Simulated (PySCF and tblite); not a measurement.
C₃H₄FN, numbered as in [N:1]#[C:2][CH2:3][CH2:4][F:5].

Search: ETKDG and KDG, MMFF94s, GFN2-xTB, 90 starts; geometries at PBE0-D3(BJ)/def2-SVP. Free energies are PBE0-D3(BJ)/def2-TZVP single points with GFN2-xTB rigid-rotor and vibrational terms (modes under about 100 cm⁻¹ blended into free rotors). Symmetry numbers and mirror images are counted. Conformers within 4 kcal/mol (GFN2-xTB free energy) were kept, 7 at most. GIAO shieldings: PBE0/pcSseg-2. Shifts are against TMS (¹H), TMS (¹³C), CFCl3 (¹⁹F), NH3 (¹⁵N) at the same level. Run with PySCF (density fitting) and tblite.

Question: What shifts does this protocol give at 298.15 K under fast conformational exchange?

Answer: ¹H: 4.43 (H4, 2H), 2.48 (H3, 2H) ppm. ¹³C: 123.4 (C2), 82.2 (C4), 21.1 (C3) ppm. ¹⁹F: -236.8 (F5) ppm. ¹⁵N: 305.3 (N1) ppm.

Question: How do the conformers differ?

Answer: Torsions listed: C2–C3–C4–F5. Of a mirror pair one member is shown.
```
conformer  shape  weight %
        1   180°      58.3
        2    62°      41.7
```

```json
{"signal": "H3", "1": "2.54", "2": "2.40", "average": "2.48"}
{"signal": "H4", "1": "4.44", "2": "4.42", "average": "4.43"}
{"signal": "C2", "1": "122.4", "2": "124.7", "average": "123.4"}
{"signal": "C3", "1": "20.6", "2": "21.9", "average": "21.1"}
{"signal": "C4", "1": "82.2", "2": "82.1", "average": "82.2"}
{"signal": "F5", "1": "-235.5", "2": "-238.6", "average": "-236.8"}
{"signal": "N1", "1": "305.8", "2": "304.6", "average": "305.3"}
```

Question: Which signal moves most, for its nucleus, between 220 and 380 K through the change of populations alone?

Answer: C2: 123.2 ppm at 220 K, 123.3 ppm at 260 K, 123.4 ppm at 298.15 K, 123.5 ppm at 340 K, 123.5 ppm at 380 K.

Unscaled ¹⁹F and ¹⁵N shifts at such levels can be off by tens of ppm; differences between conformers or isomers are more reliable. Shifts are unscaled: against experiment ¹³C can be off by 15 ppm or more and ¹H by 0.8 ppm.


¹⁵N shifts are against a computed isolated NH3 molecule, about 20 ppm from the liquid.

Timing: the run behind this (9 atoms in its input) needed 63 s (wall time) on one thread of Arm Neoverse V2. The host was shared with other jobs.
